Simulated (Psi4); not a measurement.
# BHSCl (SMILES S[B]Cl) at UM06-2X/def2-SVP (Cholesky decomposition, cholesky tolerance 1e-05, sweep point 7)

What is the vertical doublet–quartet gap of BHSCl at UM06-2X/def2-SVP (Cholesky decomposition, cholesky tolerance 1e-05, sweep point 7)? The job is set up through a Python script.

The results are computed with Psi4 1.11.

2 further runs of the same task are left out: 2 set aside as unsound or not needed.

## (1) The structure to begin with

BHSCl has 4 atoms, charge 0, and is taken as a doublet. SMILES: `S[B]Cl`. Geometry: relaxed at PBE0-D4/def2-TZVP.

Bond lengths: S1–B2 1.766 Å, B2–Cl3 1.722 Å, S1–H4 1.344 Å. Angles: S1–B2–Cl3 124.8°, B2–S1–H4 96.3°.

## (2) The energy at UM06-2X/def2-SVP (Cholesky decomposition, cholesky tolerance 1e-05, sweep point 7)

run.py reads:

```python
import psi4

psi4.set_memory(1600000000)
psi4.set_num_threads(1)
psi4.core.set_output_file('bclhs.out', False)

molecule = psi4.geometry("""
0 2
S      1.07034088    -1.49118288     1.00420046
B     -0.56616195     0.89894272    -0.65346729
Cl    -3.80609739     1.16407129    -0.80747997
H      3.40698723    -0.68578161     0.41838536
units bohr
symmetry c1
""")

options = {'basis': 'def2-SVP', 'reference': 'uks', 'puream': True, 'scf_type': 'cd', 'dft_radial_points': 99, 'dft_spherical_points': 590, 'cholesky_tolerance': 1e-05, 'maxiter': 150}
psi4.set_options(options)

e_tot = psi4.energy("M06-2X")
print(f'total energy {e_tot:.8f} hartree = {e_tot * 27.211386:.5f} eV')
```

On the command line:

```
python run.py
```

bclhs.out:

```text
[...]
  Running in c1 symmetry.
[...]
  Nuclear repulsion =  106.345080281420010
[...]
  Multiplicity = 2
[...]
  Nalpha       = 20
  Nbeta        = 19
[...]
    Number of basis functions: 55
[...]
   @UKS iter   1:  -883.47850480647890   -1.39851e-01   3.82022e-03 ADIIS/DIIS
[...]
   @UKS iter  10:  -883.50964365267623   -1.05550e-08   2.38641e-07 DIIS
[...]
   @S^2 Observed:                7.558505352E-01
[...]
    Orbital Energies [Eh]
    ---------------------
    Alpha Occupied:
       1A   -102.651339     2A    -89.921862     3A     -9.822218
       4A     -8.287695     5A     -7.547645     6A     -7.543707
       7A     -7.543645     8A     -7.142849     9A     -6.210148
      10A     -6.208662    11A     -6.205568    12A     -0.951891
      13A     -0.848838    14A     -0.571472    15A     -0.497180
      16A     -0.448936    17A     -0.433134    18A     -0.417545
      19A     -0.348173    20A     -0.255155
    Alpha Virtual:
      21A     -0.014465    22A      0.059993    23A      0.155135
      24A      0.181423    25A      0.214173    26A      0.287370
[...]
  @UKS Final Energy:  -883.50964365267623
   => Energetics <=
    Nuclear Repulsion Energy =            106.3450802814200102
    One-Electron Energy =               -1429.9612470729603046
    Two-Electron Energy =                 467.7516516534805078
    DFT Exchange-Correlation Energy =     -27.6451285146164025
    Empirical Dispersion Energy =           0.0000000000000000
    VV10 Nonlocal Energy =                  0.0000000000000000
    Total Energy =                       -883.5096436526762318
[...]
 Multipole Moments:
 ------------------------------------------------------------------------------------
     Multipole            Electronic (a.u.)      Nuclear  (a.u.)        Total (a.u.)
 ------------------------------------------------------------------------------------
 L = 1.  Multiply by 2.5417464519 to convert [e a0] to [Debye]
 Dipole X            :         -2.7627977            3.2177625            0.4549648
 Dipole Y            :          1.2807137           -1.3650286           -0.0843150
 Dipole Z            :         -0.8702007            0.9249063            0.0547055
 Magnitude           :                                                    0.4659342
[...]
```

The script printed:

```text
total energy -883.50964365 hartree = -24041.52195 eV
```

Wall time 8.1 s (1 thread of AMD EPYC 9R45 (Zen 5), shared host); peak memory 0.93 GiB.

## (3) The quartet, same level

job.py reads:

```python
import psi4

psi4.set_memory(1600000000)
psi4.set_num_threads(1)
psi4.set_output_file('bclhs.out', False)

mol = psi4.geometry("""
0 4
S      1.07034088    -1.49118288     1.00420046
B     -0.56616195     0.89894272    -0.65346729
Cl    -3.80609739     1.16407129    -0.80747997
H      3.40698723    -0.68578161     0.41838536
units au
symmetry c1
""")

options = {'basis': 'def2-SVP', 'reference': 'uks', 'puream': True, 'scf_type': 'cd', 'dft_radial_points': 99, 'dft_spherical_points': 590, 'cholesky_tolerance': 1e-05, 'maxiter': 150}
psi4.set_options(options)

energy_value, wavefunction = psi4.energy('M06-2X', molecule=mol, return_wfn=True)
print(f'total energy {energy_value:.8f} hartree = {energy_value * 27.211386:.5f} eV')
```

On the command line:

```
python job.py
```

bclhs.out:

```text
[...]
  Running in c1 symmetry.
[...]
  Nuclear repulsion =  106.345080281420010
[...]
  Multiplicity = 4
[...]
  Nalpha       = 21
  Nbeta        = 18
[...]
    Number of basis functions: 55
[...]
   @UKS iter   1:  -883.24813923587431    9.05142e-02   5.27481e-03 DIIS/ADIIS
[...]
   @UKS iter  10:  -883.31746385673534   -4.51649e-08   8.87595e-07 DIIS
[...]
   @S^2 Observed:                3.758406607E+00
[...]
    Orbital Energies [Eh]
    ---------------------
    Alpha Occupied:
       1A   -102.615891     2A    -90.021769     3A     -9.785162
       4A     -8.381949     5A     -7.510035     6A     -7.509463
       7A     -7.507039     8A     -7.052255     9A     -6.314463
      10A     -6.302241    11A     -6.299469    12A     -0.940174
      13A     -0.905272    14A     -0.596739    15A     -0.523181
      16A     -0.471978    17A     -0.469079    18A     -0.394403
      19A     -0.391057    20A     -0.229026    21A     -0.153076
    Alpha Virtual:
      22A      0.017391    23A      0.144263    24A      0.179954
      25A      0.217149    26A      0.307059    27A      0.337303
[...]
  @UKS Final Energy:  -883.31746385673534
   => Energetics <=
    Nuclear Repulsion Energy =            106.3450802814200102
    One-Electron Energy =               -1429.3219950732884627
    Two-Electron Energy =                 467.3002496449270211
    DFT Exchange-Correlation Energy =     -27.6407987097939127
    Empirical Dispersion Energy =           0.0000000000000000
    VV10 Nonlocal Energy =                  0.0000000000000000
    Total Energy =                       -883.3174638567353441
[...]
 Multipole Moments:
 ------------------------------------------------------------------------------------
     Multipole            Electronic (a.u.)      Nuclear  (a.u.)        Total (a.u.)
 ------------------------------------------------------------------------------------
 L = 1.  Multiply by 2.5417464519 to convert [e a0] to [Debye]
 Dipole X            :         -1.9675949            3.2177625            1.2501675
 Dipole Y            :          0.2900942           -1.3650286           -1.0749344
 Dipole Z            :         -0.1841750            0.9249063            0.7407313
 Magnitude           :                                                    1.8075082
[...]
```

Standard output:

```text
total energy -883.31746386 hartree = -24036.29247 eV
```

It took 8.1 s on 1 thread of AMD EPYC 9R45 (Zen 5), shared host; peak memory 0.93 GiB.

## (4) What came out

At UM06-2X/def2-SVP (Cholesky decomposition, cholesky tolerance 1e-05, sweep point 7):

| quantity | value |
| --- | --- |
| doublet: total energy | -883.50964 Eh |
| doublet: dipole moment | 1.18 D |
| doublet: HOMO energy (highest over α and β) | -6.94 eV |
| doublet: LUMO energy (lowest over α and β) | -1.00 eV |
| doublet: ⟨S²⟩ | 0.756 |
| quartet: total energy | -883.31746 Eh |
| quartet: dipole moment | 4.59 D |
| quartet: HOMO energy (highest over α and β) | -4.17 eV |
| quartet: ⟨S²⟩ | 3.758 |
| vertical energy of the quartet above the doublet | 5.229 eV |

At this shape the quartet lies 5.23 eV (121 kcal/mol) above the doublet.
